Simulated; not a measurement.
We consider 1T (CdI2-type) PtSe₂, described by r²SCAN-D4 (PAW).

Settings: plane-wave cutoff 560 eV, 12×12×8 k mesh (along the axes of the cell as run), Fermi–Dirac smearing 0.01 eV, scalar-relativistic PAW data made under PBE.

Properties against volume:

Shape and atoms are relaxed at each volume.

| V (Å³/atom) | P (GPa) | smallest gap on the k mesh (eV) | c (Å) | a (Å) |
|---|---|---|---|---|
| 20.729 | 0.97 | 0.000 | 5.165 | 3.729 |
| 21.161 | 0.44 | 0.000 | 5.280 | 3.726 |
| 21.593 | 0.00 | 0.127 | 5.394 | 3.724 |
| 22.025 | -0.37 | 0.277 | 5.507 | 3.722 |
| 22.457 | -0.66 | 0.423 | 5.620 | 3.721 |

Note: the bulk modulus comes from volumes at which shape and atoms were relaxed.

Spin–orbit coupling is not included; it can close the smallest gap of 0.13 eV.
